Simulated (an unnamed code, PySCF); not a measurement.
The pair A = H2O (SMILES O) (first 3 atoms), B = C2H2 (SMILES C#C); geometry from B3LYP-D3(BJ)/def2-TZVP.
(charge 0, multiplicity 1):
```
atom    x (Å)    y (Å)    z (Å)
----  -------  -------  -------
O      0.0845  -0.3113  -0.1099
H      0.9437  -0.1383  -0.5090
H     -0.5401   0.2448  -0.5874
C     -0.0501  -0.1227   3.1020
C     -0.0834   0.0229   4.2910
H     -0.0188  -0.2459   2.0399
H     -0.1140   0.1477   5.3456
```

Frozen-core correlation. CBS: X⁻³ extrapolation of the correlation energy, Hartree–Fock from the larger set.

Codes used: unnamed code; PySCF for the dispersion terms. Values without a source in brackets are computed.

The monomers are drawn apart, rigid, along the line of their centres of mass. Counterpoise-corrected interaction energies (kcal/mol):

| level | R = 4.726 Å | R = 5.588 Å |
|---|---|---|
| PBE/def2-TZVPPD | -1.5141 | -0.6616 |
| PBE-D3(BJ)/def2-TZVPPD | -1.7028 | -0.7320 |
| wB97M-V/def2-TZVPPD | -1.5898 | -0.7215 |
| CCSD(T)/CBS(aug-cc-pVDZ, aug-cc-pVTZ) | -1.6134 | -0.7157 |

Q: R is the distance of the centres of mass. Find the local exponent m of E ∝ R⁻ᵐ between the two points.

A: 
m = ln(E₁/E₂)/ln(R₂/R₁): PBE/def2-TZVPPD 4.9; PBE-D3(BJ)/def2-TZVPPD 5.0; wB97M-V/def2-TZVPPD 4.7; CCSD(T)/CBS(aug-cc-pVDZ, aug-cc-pVTZ) 4.9. For scale, two fixed dipoles give m = 3, dipole and quadrupole 4, quadrupoles 5, and dispersion or dipole-induced dipole 6 at long range; at these distances several terms mix, and what is left of overlap and damping shifts m, so it need not match one of them.
